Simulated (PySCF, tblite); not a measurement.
Isomers of C6H11 (doublet state). Level: GFN2-xTB in tblite, geometry and Hessian alike; calculated harmonic values, unscaled, isolated species. Errors from tens to a few hundred cm⁻¹ against measured bands are possible. One conformer each. Open shells enter through the occupations alone, without spin polarisation, and single modes of such species can be off by tens of per cent.

Electronic energies: B3LYP/pcH-1 single points on the GFN2-xTB geometries (PySCF, gas phase).

```
              SMILES  electronic energy, lowest = 0 (kcal/mol)
       [CH2]/C=C\CCC                                       0.7
[CH2][C@@H](C)C(=C)C                                      16.9
       [CH2]C(=C)CCC                                       2.3
         C[CH]C1CCC1                                      20.1
     [CH2]/C=C\C(C)C                                       0.0
```

**Question.** How do GFN2-xTB zero-point energies change the relative energies?

**Answer.** 
```
              SMILES  ZPE (kcal/mol)  of it from modes above 1550 cm⁻¹  electronic (kcal/mol)  with ZPE, lowest = 0 (kcal/mol)  lowest mode (cm⁻¹)  rings
     [CH2]/C=C\C(C)C            93.6                              47.9                    0.0                              0.0                 17i      0
       [CH2]/C=C\CCC            93.8                              47.7                    0.7                              1.0                  18      0
       [CH2]C(=C)CCC            93.7                              48.0                    2.3                              2.4                  56      0
[CH2][C@@H](C)C(=C)C            92.4                              50.5                   16.9                             15.8                  43      0
         C[CH]C1CCC1            94.4                              47.2                   20.1                             20.9                  15      1
```

The zero-point energies span 2.0 kcal/mol, from `[CH2][C@@H](C)C(=C)C` to `C[CH]C1CCC1`. Slightly imaginary modes are left out of the zero-point energy: `[CH2]/C=C\C(C)C` 16.6i cm⁻¹. The order is unchanged.

**Question.** And how do the electronic energies of GFN2-xTB itself compare?

**Answer.** `[CH2]/C=C\C(C)C` 0.0; `[CH2]/C=C\CCC` 1.0; `[CH2]C(=C)CCC` 1.6; `[CH2][C@@H](C)C(=C)C` 17.8; `C[CH]C1CCC1` 2.8 kcal/mol, lowest = 0. Against the energies above, taken from the same isomer `[CH2]/C=C\C(C)C`, the largest difference is 17.3 kcal/mol.

Wall times with 17 atoms in the input: PySCF (5 runs), 44 to 75 s each. They ran on one thread of various AMD EPYC, Arm Neoverse and Intel Xeon processors. The times give a sense of scale. The hosts were shared, so the times are rough.
